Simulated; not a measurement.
The S1–O2 bond of SO is stretched (multiplicity 3).


Frozen-core correlation.

The values were computed with an electronic-structure code (Gaussian orbitals). Values without a source in brackets are computed.

FIC-MRCISD+Q on CASSCF(12,8)/cc-pV(D+d)Z, total energies (hartree):

```json
[
 {"R (Å)": "1.490", "CASSCF": "-472.409471", "MRCISD": "-472.652535", "weight c² of the reference": "0.92450"},
 {"R (Å)": "2.607", "CASSCF": "-472.283206", "MRCISD": "-472.504780", "weight c² of the reference": "0.92594"},
 {"R (Å)": "5.960", "CASSCF": "-472.280414", "MRCISD": "-472.498138", "weight c² of the reference": "0.92728"}
]
```

Add the Davidson correction (E_MRCISD − E_CASSCF)(1 − c²)/c² and give the energies above the first point at the three levels.


Corrections (hartree): -0.019849, -0.017723, -0.017074. Above the first point (kcal/mol):
- R = 2.607 Å: CASSCF 79.2, MRCISD 92.7, with the correction 94.1
- R = 5.960 Å: CASSCF 81.0, MRCISD 96.9, with the correction 98.6

The program is a code for electronic structure.
